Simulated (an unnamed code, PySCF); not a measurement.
This unnamed-code input computes a PBE/def2-TZVPD energy:

Unnamed-code input:
```yaml
crystal:
  periodic: [false, false, false]
  atoms:
    - {symbol: C, position_ang: [-0.00546747, -0.33997926, 0.73796613]}
    - {symbol: N, position_ang: [0.02394866, 0.91170238, -0.00302415]}
    - {symbol: C, position_ang: [-0.01251727, -0.34468226, -0.73569509]}
    - {symbol: H, position_ang: [-0.92089558, -0.54042672, 1.28685014]}
    - {symbol: H, position_ang: [-0.93314877, -0.54860096, -1.27450514]}
    - {symbol: H, position_ang: [0.90328267, -0.58837280, 1.27827652]}
    - {symbol: H, position_ang: [0.89102947, -0.59654704, -1.28307876]}
basis:
  gaussian:
    orbitals: def2-TZVPD
hamiltonian:
  xc: {name: PBE}
magnetization: {spin_polarized: true, initial_magnetization: 1}
output: {forces: true}
```

Write an input for the same energy in PySCF and say what it gives.


```python
from pyscf import gto, scf, dft

mol = gto.M(
    atom='''
    C    -0.00546747   -0.33997926    0.73796613
    N     0.02394866    0.91170238   -0.00302415
    C    -0.01251727   -0.34468226   -0.73569509
    H    -0.92089558   -0.54042672    1.28685014
    H    -0.93314877   -0.54860096   -1.27450514
    H     0.90328267   -0.58837280    1.27827652
    H     0.89102947   -0.59654704   -1.28307876
    ''',
    basis='def2-tzvpd',
    charge=0,
    spin=1,
    verbose=4,
)

mf = dft.UKS(mol, xc='pbe').density_fit(auxbasis='def2-universal-jkfit')
mf.grids.level = 3
mf.conv_tol = 1e-9
mf.max_cycle = 100
mf.max_memory = 1500
mf.kernel()
if not mf.converged:
    mf = mf.newton()
    mf.kernel(mf.make_rdm1())
for _ in range(2):
    mo, _, stable, _ = mf.stability(return_status=True)
    if stable:
        break
    mf.kernel(mf.make_rdm1(mo, mf.mo_occ))
mf.analyze()
```
It gives -133.14749 Eh, and the unnamed code -133.14741 Eh, a difference of 0.08 mEh, from the treatment of integrals and grids.

It need not be the lowest isomer of its formula.
